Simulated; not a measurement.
A made-up structure of C₂H₄OS, closed shell:

```json
{"atom": "C1", "x (Å)": "-0.6172", "y (Å)": "0.8688", "z (Å)": "-0.4741"}
{"atom": "C2", "x (Å)": "0.2501", "y (Å)": "0.0689", "z (Å)": "0.1329"}
{"atom": "O3", "x (Å)": "1.5833", "y (Å)": "0.3056", "z (Å)": "0.0951"}
{"atom": "S4", "x (Å)": "-0.1799", "y (Å)": "-1.3414", "z (Å)": "1.1230"}
{"atom": "H5", "x (Å)": "2.1539", "y (Å)": "0.9792", "z (Å)": "-0.3068"}
{"atom": "H6", "x (Å)": "-1.6805", "y (Å)": "0.7445", "z (Å)": "-0.3380"}
{"atom": "H7", "x (Å)": "2.0527", "y (Å)": "-0.5222", "z (Å)": "0.2434"}
{"atom": "H8", "x (Å)": "-1.1538", "y (Å)": "-1.7950", "z (Å)": "0.3215"}
```

It is relaxed with PBE-D4/def2-SVP and then PBE0-D4/def2-TZVP. Atoms count as bonded within 1.22 times the sum of their covalent radii (H–H: 0.88 Å). The end point is not checked to be a true minimum.

Task: Does its bonding change? (A judgement: the text doesn't fix the answer.)

Result: The calculation gives: Yes. Formed: none; broken: C2–O3.

Where it ends: The first stage lowers the energy by 3.39 eV in 36 steps. It ends as a complex of C₂H₂S (C#CS) + H₂O:
| atom | x (Å) | y (Å) | z (Å) |
| --- | --- | --- | --- |
| C1 | -0.9398 | 0.7407 | -0.3633 |
| C2 | -0.6689 | -0.2605 | 0.2500 |
| O3 | 2.4707 | 0.5317 | 0.1938 |
| S4 | -0.1782 | -1.6053 | 1.1311 |
| H5 | 1.5421 | 0.7422 | 0.0525 |
| H6 | -1.2027 | 1.6245 | -0.8956 |
| H7 | 2.6713 | -0.1300 | -0.4718 |
| H8 | -1.2859 | -2.3350 | 0.9004 |

For scale, one of the runs: PBE0-D4/def2-TZVP relaxation, 154 basis functions, launched by `dft run in.yaml --threads 2 --pin off --events-out ev --progress --plain --max-ram 4352MiB`. The run took about 120 s on 2 CPU threads of an Arm Neoverse V2 (shared host).
